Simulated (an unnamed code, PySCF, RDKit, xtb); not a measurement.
# CH5F2N2O+: a search for the lowest isomer

Task: start from the formula CH5F2N2O+ (charge +1), draw up candidate structures, narrow them down in stages, and characterise the one that lies lowest at 298.15 K.

The funnel: GFN2-xTB relaxations, single points with a density functional, relaxations at PBE0-D3(BJ)/def2-SVP, harmonic vibrations, and a last energy at a higher level. All values are calculated.

7 further runs of the same task are left out: 7 set aside as unsound or not needed.

## (1) Possible bonding patterns

All bonding patterns within simple valence rules are listed by program: one Lewis structure each, at most two rings and one unusual centre or charged pair. O–O, O–halogen and N–halogen bonds and N–N–N chains are not drawn. That gives 28 candidates.

c012 O[NH2+][NH2+][C-](F)F; c063 N[OH+]C(N)(F)F; c098 NN[OH+]C(F)F; c148 ON[NH2+]C(F)F; c179 [NH3+]NC(O)(F)F; c189 N[OH+]NC(F)F; c242 [NH3+]NOC(F)F; c300 [NH3+]C(F)(F)[NH2+][O-]; c324 N[N@H+](O)C(F)F; c355 NN([OH2+])C(F)F; c474 [O-][NH2+][NH2+]C(F)F; c481 [OH2+]NNC(F)F; c482 [NH3+]O[NH2+][C-](F)F; c499 NO[NH2+]C(F)F; c519 [NH3+][N@H+](O)[C-](F)F; c522 NC(F)(F)[NH2+]O; c531 [NH3+][N@H+]([O-])C(F)F; c583 [NH3+]C(F)(F)NO; c626 NC(F)(F)O[NH3+]; c685 [NH3+]ONC(F)F; c738 NOC([NH3+])(F)F; c741 N[O+](N)C(F)F; c751 N[NH2+]C(O)(F)F; c862 [NH3+]N(O)C(F)F; c864 NNC([OH2+])(F)F; c893 NC(F)(F)N[OH2+]; c910 N[NH2+]OC(F)F; c916 O[NH2+]NC(F)F.

Candidates are built by distance geometry, with a force field where one applies, in up to four conformers (letters a to d).

## (2) First filter: tight binding

All 67 starts are relaxed the same way. One of them, c531a (enumerated, embedded by distance geometry and MMFF94), in full:

Input file start.xyz:

```xyz
11
c531a
C      0.030844     1.522324     0.706827
F      1.349642     1.600194     1.045900
F     -0.387293     2.733585     0.456232
N      0.223695     1.358098    -1.753448
N     -0.092855     0.626387    -0.494977
O     -1.372390     0.264648    -0.781068
H     -0.370662     2.165094    -1.829952
H     -0.101712     0.785862    -2.537968
H      1.229601     1.606953    -1.798059
H      0.521804    -0.136472    -0.317622
H     -0.524946     1.032874     1.570118
```

Run with:

```sh
$ xtb start.xyz --gfn 2 --opt --chrg 1
```

The program printed, shortened:

```text
* xtb version 6.7.1
[...]
          :  # basis functions                  29          :
[...]
          :  # electrons                        38          :
[...]
          :  Hamiltonian                  GFN2-xTB          :
[...]
          :  net charge                          1          :
          :  unpaired electrons                  0          :
[...]
   *** convergence criteria satisfied after 10 iterations ***
[...]
   *** GEOMETRY OPTIMIZATION CONVERGED AFTER 12 ITERATIONS ***
[...]
   *** convergence criteria satisfied after 3 iterations ***
[...]
         ::                     SUMMARY                     ::
         :::::::::::::::::::::::::::::::::::::::::::::::::::::
         :: total energy             -23.469801523744 Eh    ::
         :: gradient norm              0.000763998874 Eh/a0 ::
         :: HOMO-LUMO gap              2.909870656175 eV    ::
         ::.................................................::
         :: SCC energy               -23.600700757764 Eh    ::
         :: -> isotropic ES            0.159573635528 Eh    ::
         :: -> anisotropic ES          0.001985367132 Eh    ::
         :: -> anisotropic XC         -0.009073987747 Eh    ::
         :: -> dispersion             -0.004529229139 Eh    ::
         :: repulsion energy           0.130899234020 Eh    ::
         :: add. restraining           0.000000000000 Eh    ::
         :: total charge               1.000000000000 e     ::
         :::::::::::::::::::::::::::::::::::::::::::::::::::::
[...]
        19        2.0000           -0.6617708             -18.0077 (HOMO)
        20                         -0.5548350             -15.0978 (LUMO)
[...]
          | TOTAL ENERGY              -23.469801523744 Eh   |
          | GRADIENT NORM               0.000763998874 Eh/α |
          | HOMO-LUMO GAP               2.909870656175 eV   |
           -------------------------------------------------
[...]
```

## (3) Distinct minima at GFN2-xTB

67 of the 67 relaxations converged; 12 ended on a minimum already found. 55 distinct structures remain, the lowest 22 here:

```
label  start                  SMILES after     spin  energy (kcal/mol)           note
c179b  drawn               [NH3+]NC(O)(F)F  singlet                0.0               
c864b  drawn               [NH3+]NC(O)(F)F  singlet                0.0  bonds changed
c179a  drawn               [NH3+]NC(O)(F)F  singlet                1.6               
c751a  drawn               N[NH2+]C(O)(F)F  singlet                9.4               
c751c  drawn               N[NH2+]C(O)(F)F  singlet               12.6               
c751b  drawn               N[NH2+]C(O)(F)F  singlet               12.7               
c519a  drawn               ON=C(F)F.[NH4+]  singlet               13.1     fell apart
c583a  drawn               [NH3+]C(F)(F)NO  singlet               22.8               
c583b  drawn               [NH3+]C(F)(F)NO  singlet               22.9               
c482a  drawn               NC(F)(F)O[NH3+]  singlet               23.3  bonds changed
c626b  drawn               NC(F)(F)O[NH3+]  singlet               23.4               
c893a  drawn               [NH3+]C(F)(F)NO  singlet               23.8  bonds changed
c738a  drawn               NOC([NH3+])(F)F  singlet               24.7               
c626a  drawn               NC(F)(F)O[NH3+]  singlet               25.0               
c522a  drawn  [NH2][C]([F])[F].[NH2][OH] ‡  singlet               27.6  loosely bound
c522c  drawn               NC(F)(F)[NH2+]O  singlet               28.0               
c738b  drawn               NOC([NH3+])(F)F  singlet               28.1               
c300a  drawn               NC(F)(F)[NH2+]O  singlet               29.1  bonds changed
c522b  drawn               NC(F)(F)[NH2+]O  singlet               32.8               
c355a  drawn               O.[NH2+]=NC(F)F  singlet               33.9     fell apart
c862a  drawn               [NH3+]N(O)C(F)F  singlet               37.1               
c242a  drawn                 [NH3+]NOC(F)F  singlet               37.2
```

‡ marks the bonded skeleton alone, with all bonds drawn single: no Lewis structure was assigned that passes a check against the bond lengths.

## (4) Screening with a density functional

A choice of the minima (the low ones first, few conformers of a pattern, up to a cap) and the lowest that fell apart get a single point at r2SCAN-D4/def2-SVP on the tight-binding geometry, and one at HF/STO-3G for comparison. The lowest singlets are also tried as triplets at the same geometry (label ending in t). Within 30 kcal/mol but not screened, among others: c179a, c751b, c893a, c626a, c300a. The first, c179b:

Input file input.yaml:

```yaml
crystal:
  periodic: [false, false, false]
  atoms:
    - {symbol: C, position_ang: [0.068937, 0.797835, -0.444119]}
    - {symbol: F, position_ang: [-1.263670, 0.753363, -0.823522]}
    - {symbol: F, position_ang: [0.356728, 2.121014, -0.551453]}
    - {symbol: N, position_ang: [-0.757094, 1.193765, 1.764838]}
    - {symbol: N, position_ang: [0.158170, 0.467231, 0.948998]}
    - {symbol: O, position_ang: [0.831993, 0.004346, -1.143970]}
    - {symbol: H, position_ang: [-0.552863, 1.001473, 2.760309]}
    - {symbol: H, position_ang: [-0.584994, 2.206958, 1.593448]}
    - {symbol: H, position_ang: [-1.764173, 0.999823, 1.566070]}
    - {symbol: H, position_ang: [0.174011, -0.537719, 1.102135]}
    - {symbol: H, position_ang: [0.909727, 0.253787, -2.080039]}
basis:
  gaussian: {orbitals: def2-SVP}
total_charge: 1
scf: {lower_state_search: "off"}
hamiltonian: {xc: {name: r2SCAN}, dispersion: d4}
```

Run with:

```sh
$ dft run input.yaml --threads 2 --pin off --max-ram 4350MiB --events-out events.jsonl --progress --plain --runs-dir runs
```

The program printed, shortened:

```text
Warning: RAYON_NUM_THREADS=2 ignored (pool sized by the plan → 2); use --threads N
Functional definition: r2SCAN
  name "r2SCAN"
[...]
1231 factors; their error is unknown
[...]
mean field -11557.15527024 eV, -424.7176224600 hartree, gradient 5.2e-6 eV, S^2 0.000000; 0 other end points of the search recorded, 0 dependent functions left out
reference -11557.15527747 eV, -424.7176227259 hartree; 25, 25 occupied and 84, 84 virtual orbitals, 1231 factors
Total energy: -11557.19607036 eV, -424.7191218370 hartree
Checks for a lower state left out: stability, starts, cluster_reference, orbital_swaps, neighbouring_geometries, increment
```

Wall time 2.4 s (2 threads of Arm Neoverse V1, shared host).

Relative energies in kcal/mol, each column from its lowest structure that stays in one piece:

```
 label                        SMILES     spin  GFN2-xTB  HF/STO-3G  r2SCAN-D4/def2-SVP
 c864b               [NH3+]NC(O)(F)F  singlet       0.0        8.3                 0.0
 c179b               [NH3+]NC(O)(F)F  singlet       0.0       15.0                 0.2
 c751a               N[NH2+]C(O)(F)F  singlet       9.4       11.8                 2.7
 c751c               N[NH2+]C(O)(F)F  singlet      12.6       14.5                 5.8
 c738a               NOC([NH3+])(F)F  singlet      24.7        0.0                15.8
 c482a               NC(F)(F)O[NH3+]  singlet      23.3       15.2                16.1
 c626b               NC(F)(F)O[NH3+]  singlet      23.4       18.6                18.1
 c583b               [NH3+]C(F)(F)NO  singlet      22.9       11.7                18.5
 c519a               ON=C(F)F.[NH4+]  singlet      13.1       21.1                19.3
 c738b               NOC([NH3+])(F)F  singlet      28.1        7.3                19.7
 c583a               [NH3+]C(F)(F)NO  singlet      22.8       11.0                20.3
 c522c               NC(F)(F)[NH2+]O  singlet      28.0       22.6                22.4
 c522a  [NH2][C]([F])[F].[NH2][OH] ‡  singlet      27.6       24.0                24.2
c864bt               [NH3+]NC(O)(F)F  triplet         –          –               163.3
c751at               N[NH2+]C(O)(F)F  triplet         –          –               177.1
```

‡ marks the bonded skeleton alone, with all bonds drawn single: no Lewis structure was assigned that passes a check against the bond lengths.

## (5) Patterns that tight binding lost

Some ordinary bonding patterns rearranged or fell apart under GFN2-xTB. Their starts are relaxed at r2SCAN-D4/def2-SVP instead (label ending in r). The first, c499ar:

Input file input.yaml:

```yaml
crystal:
  periodic: [false, false, false]
  atoms:
    - {symbol: C, position_ang: [2.088062, 0.328160, -0.924898]}
    - {symbol: F, position_ang: [2.444705, 1.069515, -1.931448]}
    - {symbol: F, position_ang: [2.787034, -0.832547, -0.920553]}
    - {symbol: N, position_ang: [-1.226567, -0.382963, 0.089680]}
    - {symbol: "N", position_ang: [0.662399, -0.060315, -1.066132]}
    - {symbol: O, position_ang: [0.205582, -0.775191, -0.060081]}
    - {symbol: H, position_ang: [-1.270965, -0.176785, 1.090141]}
    - {symbol: H, position_ang: [-1.687554, -1.296541, -0.025637]}
    - {symbol: H, position_ang: [0.141955, 0.839713, -1.237875]}
    - {symbol: H, position_ang: [0.659505, -0.571746, -1.946814]}
    - {symbol: H, position_ang: [2.174639, 0.839863, 0.045809]}
basis:
  gaussian: {orbitals: def2-SVP}
magnetization: {spin_polarized: false}
hamiltonian: {xc: r2scan, dispersion: d4}
relax: {f_tol: 0.01}
total_charge: 1
scf: {lower_state_search: "off"}
```

Run with:

```sh
$ dft run input.yaml --threads 2 --pin off --max-ram 4350MiB --events-out events.jsonl --progress --plain --runs-dir runs
```

The program printed, shortened:

```text
Warning: RAYON_NUM_THREADS=2 ignored (pool sized by the plan → 2); use --threads N
[...]
Functional definition: r2SCAN
  name "r2SCAN"
[...]
1231 factors; their error is unknown
[...]
mean field -11553.79740328 eV, -424.5942231253 hartree, gradient 6.1e-6 eV, S^2 0.000000; 0 other end points of the search recorded, 0 dependent functions left out
[...]
reference -11553.79741080 eV, -424.5942234017 hartree; 25, 25 occupied and 84, 84 virtual orbitals, 1231 factors
[...]
Atom 7 at    -1.766376    -0.469348     0.229937 Å, force     0.003352    -0.001217    -0.001852 eV/Å
Atom 8 at     0.018067     0.590064    -1.739203 Å, force    -0.001855    -0.001715     0.002279 eV/Å
Atom 9 at     0.906534    -0.762760    -2.246511 Å, force    -0.000867    -0.001035     0.000405 eV/Å
Atom 10 at     1.581969     0.910798     0.157245 Å, force    -0.000207     0.002372     0.000276 eV/Å
Dipole moment:    -0.862530     0.042522    -0.076002 e Å
Checks for a lower state left out: stability, starts, cluster_reference, orbital_swaps, neighbouring_geometries, increment
```

Wall time 88 s (2 threads of Arm Neoverse V1, shared host).

Energies at r2SCAN-D4/def2-SVP after that relaxation, from the lowest structure of the screen (which was not relaxed at this level):

```
 label         SMILES     spin  energy (kcal/mol)
c499ar  NO[NH2+]C(F)F  singlet               68.7
```

## (6) Relaxing the best candidates

6 candidates are relaxed at PBE0-D3(BJ)/def2-SVP (chosen among the lowest in one piece). The first, c864b:

Input file input.yaml:

```yaml
basis:
  gaussian:
    orbitals: def2-SVP
crystal:
  periodic: [false, false, false]
  atoms:
    - {symbol: C, position_ang: [-1.097216, -1.726289, 0.552067]}
    - {symbol: F, position_ang: [-1.664429, -2.886598, 0.227334]}
    - {symbol: F, position_ang: [-0.729782, -1.857297, 1.866270]}
    - {symbol: N, position_ang: [-1.555028, 0.622674, 0.356811]}
    - {symbol: N, position_ang: [-2.089589, -0.693739, 0.421527]}
    - {symbol: O, position_ang: [-0.046214, -1.404005, -0.204440]}
    - {symbol: H, position_ang: [-1.306045, 1.048519, 1.273782]}
    - {symbol: H, position_ang: [-2.219895, 1.239902, -0.142462]}
    - {symbol: H, position_ang: [-2.873358, -0.817370, 1.057857]}
    - {symbol: H, position_ang: [0.565454, -2.148164, -0.327761]}
    - {symbol: H, position_ang: [-0.685419, 0.533975, -0.216722]}
total_charge: 1
hamiltonian:
  xc: pbe0
  dispersion: d3bj
scf:
  lower_state_search: off
relax:
  f_tol: 0.003
```

Run with:

```sh
$ dft run input.yaml --threads 2 --pin off --max-ram 4350MiB --events-out events.jsonl --progress --plain --runs-dir runs
```

The program printed:

```text
Warning: RAYON_NUM_THREADS=2 ignored (pool sized by the plan → 2); use --threads N
The last accepted step is kept in runs//last_step.txt (removed where the run ends without a failure and the disk answers)
Functional definition: PBE0
  name "PBE0"
  parameter a = 0.25
  parameter kappa = 0.804
  parameter beta = 0.06672455060314922
  exchange = (1 - a)*pbe_x(kappa = kappa, mu = beta*pi^2/3) + a*exact_x
  correlation = pbe_c(beta = beta)
these checks for a lower state are left out or cut short: stability, starts, cluster_reference, orbital_swaps, neighbouring_geometries, increment
1192 factors; integrals over basis functions are off by at most 4.2e-4 eV
mean field evaluation 1: about -11541.3076 eV, gradient 7.6e1 eV
mean field evaluation 2: about -11539.0009 eV, gradient 8.6e1 eV
mean field evaluation 4: about -11550.9419 eV, gradient 1.8e0 eV
mean field evaluation 8: about -11551.0084 eV, gradient 1.3e-1 eV
mean field evaluation 16: about -11551.0084 eV, gradient 1.6e-5 eV
mean field -11551.00842464 eV, -424.4917300507 hartree, gradient 4.0e-6 eV, S^2 0.000000; 0 other end points of the search recorded, 0 dependent functions left out
the calculation of the forces begins
reference -11551.00844347 eV, -424.4917307428 hartree; 25, 25 occupied and 84, 84 virtual orbitals, 1192 factors
relax step   1: F+E_penalty+E_count = -11551.16363369 eV  Δ(F+E_penalty+E_count) = +0.000e0 eV  max|allowed force component| = 1.005e0 eV/Å  Δτ_max = 0.0000 Å  (16 SCF iters, accepted)
these checks for a lower state are left out or cut short: stability, starts, cluster_reference, orbital_swaps, neighbouring_geometries, increment
1192 factors; integrals over basis functions are off by at most 4.0e-4 eV
mean field -11551.04821115 eV, -424.4931921780 hartree, gradient 1.5e-6 eV, S^2 0.000000; 0 other end points of the search recorded, 0 dependent functions left out
the calculation of the forces begins
reference -11551.04822992 eV, -424.4931928680 hartree; 25, 25 occupied and 84, 84 virtual orbitals, 1192 factors
relax step   2: F+E_penalty+E_count = -11551.20432592 eV  Δ(F+E_penalty+E_count) = -4.069e-2 eV  max|allowed force component| = 5.804e-1 eV/Å  Δτ_max = 0.0432 Å  (19 SCF iters, accepted)
these checks for a lower state are left out or cut short: stability, starts, cluster_reference, orbital_swaps, neighbouring_geometries, increment
1192 factors; integrals over basis functions are off by at most 3.9e-4 eV
mean field evaluation 32: about -11551.0629 eV, gradient 1.3e-6 eV
mean field -11551.06288906 eV, -424.4937315812 hartree, gradient 1.4e-6 eV, S^2 0.000000; 0 other end points of the search recorded, 0 dependent functions left out
the calculation of the forces begins
reference -11551.06290785 eV, -424.4937322720 hartree; 25, 25 occupied and 84, 84 virtual orbitals, 1192 factors
relax step   3: F+E_penalty+E_count = -11551.21950481 eV  Δ(F+E_penalty+E_count) = -1.518e-2 eV  max|allowed force component| = 1.420e-1 eV/Å  Δτ_max = 0.0428 Å  (19 SCF iters, accepted)
[... 5 lines left out ...]
relax step   4: F+E_penalty+E_count = -11551.22236819 eV  Δ(F+E_penalty+E_count) = -2.863e-3 eV  max|allowed force component| = 1.106e-1 eV/Å  Δτ_max = 0.0222 Å  (20 SCF iters, accepted)
[... 5 lines left out ...]
relax step   5: F+E_penalty+E_count = -11551.22653318 eV  Δ(F+E_penalty+E_count) = -4.165e-3 eV  max|allowed force component| = 2.856e-1 eV/Å  Δτ_max = 0.0597 Å  (19 SCF iters, accepted)
[... 5 lines left out ...]
relax step   6: F+E_penalty+E_count = -11551.23068857 eV  Δ(F+E_penalty+E_count) = -4.155e-3 eV  max|allowed force component| = 1.030e-1 eV/Å  Δτ_max = 0.0478 Å  (19 SCF iters, accepted)
[... 5 lines left out ...]
relax step   7: F+E_penalty+E_count = -11551.23214049 eV  Δ(F+E_penalty+E_count) = -1.452e-3 eV  max|allowed force component| = 4.791e-2 eV/Å  Δτ_max = 0.0370 Å  (19 SCF iters, accepted)
[... 6 lines left out ...]
relax step   8: F+E_penalty+E_count = -11551.23228890 eV  Δ(F+E_penalty+E_count) = -1.484e-4 eV  max|allowed force component| = 1.534e-2 eV/Å  Δτ_max = 0.0079 Å  (13 SCF iters, accepted)
[... 5 lines left out ...]
relax step   9: F+E_penalty+E_count = -11551.23230855 eV  Δ(F+E_penalty+E_count) = -1.965e-5 eV  max|allowed force component| = 5.001e-3 eV/Å  Δτ_max = 0.0031 Å  (13 SCF iters, accepted)
these checks for a lower state are left out or cut short: stability, starts, cluster_reference, orbital_swaps, neighbouring_geometries, increment
1192 factors; integrals over basis functions are off by at most 3.9e-4 eV
mean field -11551.07538627 eV, -424.4941908454 hartree, gradient 1.2e-6 eV, S^2 0.000000; 0 other end points of the search recorded, 0 dependent functions left out
the calculation of the forces begins
reference -11551.07540515 eV, -424.4941915390 hartree; 25, 25 occupied and 84, 84 virtual orbitals, 1192 factors
relax step  10: F+E_penalty+E_count = -11551.23231246 eV  Δ(F+E_penalty+E_count) = -3.918e-6 eV  max|allowed force component| = 2.473e-3 eV/Å  Δτ_max = 0.0013 Å  (13 SCF iters, accepted)
Total energy: -11551.23233134 eV, -424.4999584701 hartree
Atom 0 at    -1.118537    -1.732348     0.525823 Å, force    -0.000875    -0.001211     0.000839 eV/Å
Atom 1 at    -1.709536    -2.895959     0.345085 Å, force     0.000893     0.001372     0.000503 eV/Å
Atom 2 at    -0.666780    -1.705453     1.802779 Å, force    -0.000431    -0.000305    -0.002196 eV/Å
Atom 3 at    -1.546674     0.577384     0.375802 Å, force    -0.000661    -0.000153     0.000078 eV/Å
Atom 4 at    -2.115490    -0.710241     0.318395 Å, force     0.000542    -0.000908     0.002473 eV/Å
Atom 5 at    -0.118321    -1.466381    -0.330372 Å, force     0.000052    -0.000168     0.000212 eV/Å
Atom 6 at    -1.244134     0.891975     1.316675 Å, force     0.000024     0.000451     0.000650 eV/Å
Atom 7 at    -2.199446     1.269154    -0.020583 Å, force    -0.000135     0.000925    -0.000531 eV/Å
Atom 8 at    -2.906205    -0.799847     0.958547 Å, force     0.000373    -0.000318    -0.001396 eV/Å
Atom 9 at     0.630898    -2.068279    -0.194280 Å, force    -0.000767     0.000755     0.000101 eV/Å
Atom 10 at    -0.707297     0.551603    -0.233607 Å, force     0.000986    -0.000440    -0.000733 eV/Å
Dipole moment:    -0.087330     1.568175    -0.003853 e Å
Checks for a lower state left out: stability, starts, cluster_reference, orbital_swaps, neighbouring_geometries, increment
```

Wall time 24 s (2 threads of Arm Neoverse V1, shared host).

Energy change by step (eV): 0.0000, -0.0407, -0.0559, -0.0587, -0.0629, -0.0671, -0.0685, -0.0687, -0.0687, -0.0687.

After the run. Bond lengths: C1–F2 1.318 Å, C1–F3 1.355 Å, C1–N5 1.443 Å, N4–N5 1.409 Å, C1–O6 1.343 Å, N4–H7 1.037 Å, N4–H8 1.030 Å, N5–H9 1.021 Å, O6–H10 0.971 Å, N4–H11 1.038 Å. Some angles: F2–C1–F3 107.2°, F2–C1–N5 107.2°, F2–C1–O6 114.9°, F3–C1–N5 110.6°, F3–C1–O6 110.4°, N5–C1–O6 106.4°, C1–N5–N4 111.3°, C1–N5–H9 112.5°, N4–N5–H9 111.5°, N5–N4–H7 115.6°.

[end of part 1 of 3]
